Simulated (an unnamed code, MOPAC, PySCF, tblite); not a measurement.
Potential energy surface of CH2, singlet (an excited state: the ground state is a triplet): symmetric bend, bond length relaxed. Scanned: H-C-H angle. Other coordinates (C-H bond length) were minimised at PBE0/def2-TZVP.

Levels: RKS-B3LYP/6-311+G** = restricted B3LYP/6-311+G**, spherical d (PySCF); PM7, restricted, heats of formation (MOPAC); GFN2-xTB, 300 K electronic temperature (tblite); CCSD(T)/aug-cc-pVQZ = CCSD(T) on RHF/aug-cc-pVQZ, frozen core in the unnamed code.

Towards 180° the two non-bonding orbitals become degenerate and the singlet (¹Δg when linear) needs two configurations. All four levels start from a single configuration, so their values near 180° are not a reliable barrier to linearity.

Energies relative to the lowest point of each profile, in kJ/mol:

```csv
a / °,RKS-B3LYP/6-311+G**,PM7,GFN2-xTB
180,128.1,62.1,84.9
169.60,122.8,59.1,83.1
161.60,112.0,53.2,78.9
153.60,96.3,44.4,70.9
145.60,77.3,33.9,58.2
137.60,56.9,22.6,41.6
113.60,7.0,0.0,2.7
105.60,0.0,0.8,0.0
97.60,0.0,7.4,4.5
81.60,24.9,40.2,39.6
73.60,51.3,66.8,72.4
65.60,87.6,100.1,116.4
```

### Question
Estimate the CCSD(T)/aug-cc-pVQZ values at these points.

### Answer
180: 128.4; 169.60: 123.4; 161.60: 112.8; 153.60: 97.1; 145.60: 77.7; 137.60: 56.8; 113.60: 6.7; 105.60: 0.0; 97.60: 0.4; 81.60: 26.3; 73.60: 53.0; 65.60: 89.4 (kJ/mol).
